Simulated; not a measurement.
# Worked example: the interaction energy

The pair of CO2 (SMILES O=C=O, atoms 1–3) and CH3F (SMILES CF, atoms 4–8), both closed shells, in one local arrangement (a lower one may exist), relaxed at PBE0-D4/def2-TZVP:

O1  (-1.049, -0.433, -1.793)
C2  (-0.039, -0.104, -2.257)
O3  (0.958, 0.219, -2.742)
C4  (-0.017, 0.051, 1.406)
F5  (0.887, 0.312, 0.395)
H6  (0.402, -0.713, 2.064)
H7  (-0.948, -0.304, 0.961)
H8  (-0.194, 0.971, 1.966)
(Å)

Both fragments are computed in the basis of the whole pair.

Computed with an electronic-structure code (basis: def2-TZVPPD and def2-QZVPPD); correlated methods freeze the cores.

Energies in eV:

| quantity | pair | first fragment | second fragment |
| --- | --- | --- | --- |
| Hartree–Fock, triple zeta (X = 3) | -8893.28583 | -5108.05388 | -3785.18750 |
| Hartree–Fock, quadruple zeta (X = 4) | -8893.65254 | -5108.26036 | -3785.34731 |
| MP2 correlation, X = 3 | -28.22374 | -16.33730 | -11.84548 |
| MP2 correlation, X = 4 | -30.33423 | -17.52261 | -12.76551 |
| CCSD(T) correlation, X = 3 | -29.57896 | -16.87064 | -12.66201 |

(1) Work out the interaction energy at the basis limit: extrapolate Hartree–Fock as E(X) = E∞ + A exp(−7.88 √X) and the MP2 correlation as E(X) = E∞ + B X^−2.97 (the exponents that Neese and Valeev fitted for def2-TZVPP and QZVPP, reused here for the diffuse sets), then add CCSD(T) − MP2 in triple zeta.

The T1 diagnostic stays at or below 0.019.

## Answers

(1) Each step is linear, so take the differences first (pair − first fragment − second fragment): Hartree–Fock -0.04445 (X = 3) and -0.04487 (X = 4); MP2 correlation -0.04096 and -0.04611; CCSD(T) correlation -0.04631.
Two points give E∞ = E(4) + w [E(4) − E(3)], with w = 1/(exp(7.88 (2 − √3)) − 1) = 0.1377 for Hartree–Fock and w = 1/((4/3)^2.97 − 1) = 0.7407 for the correlation.
Hartree–Fock: -0.04487 + 0.1377 × (-0.00042) = -0.0449 eV.
MP2 correlation: -0.04611 + 0.7407 × (-0.00515) = -0.0499 eV.
CCSD(T) − MP2: -0.04631 − (-0.04096) = -0.0053 eV.
Sum: -0.0449 + (-0.0499) + (-0.0053) = -0.1001 eV, or -2.31 kcal/mol. Plain CCSD(T) in triple zeta gives -0.0908 eV, so the larger basis shifts the result by -0.0093 eV.

For scale, one of the runs: CCSD(T)/def2-TZVPPD, 245 basis functions, launched by `dft run in.yaml --threads 4 --pin off --events-out ev --progress --plain --max-ram 9574MiB`. Time: 2.9 min of wall clock on 4 CPU threads of an Arm Neoverse V1; the host was shared. Peak host memory: 5.4 GiB.
